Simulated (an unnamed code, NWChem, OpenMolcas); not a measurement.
# A ladder of methods for C2HF3 (trifluoroethylene)

C2HF3: 6 atoms, total charge 0, spin state singlet. SMILES: `FC=C(F)F`. The shape is that of a PBE0-D4/def2-TZVP optimisation.

Quantity: the vertical energy of the triplet above the singlet, in eV. The values are calculated.

| level | kind | program | value (eV) | CPU time (all runs) |
| --- | --- | --- | --- | --- |
| SVWN5/def2-SVPD | LDA | OpenMolcas | 4.89 | - |
| BLYP/def2-SVPD | GGA | unnamed code | 4.67 | 24 s |
| M06-L/def2-SVPD | meta-GGA | OpenMolcas | 4.82 | - |
| BHLYP/def2-SVPD | global hybrid | NWChem | 4.49 | - |
| B3LYP/def2-SVPD | global hybrid | NWChem | 4.63 | - |
| PBE0/def2-SVPD | global hybrid | unnamed code | 4.56 | 25 s |
| CAM-B3LYP/def2-SVPD | range-separated hybrid | unnamed code | 4.57 | 29 s |
| CCSD/def2-SVPD | coupled cluster or CI | unnamed code | 4.80 | 4.9 min |

The values span 4.49 to 4.89 eV. CPU times are rough (shared hosts, several kinds of processor).

Hardware for the timed runs behind this: one thread of various Arm Neoverse and Intel Xeon processors. The machines were shared with other jobs.
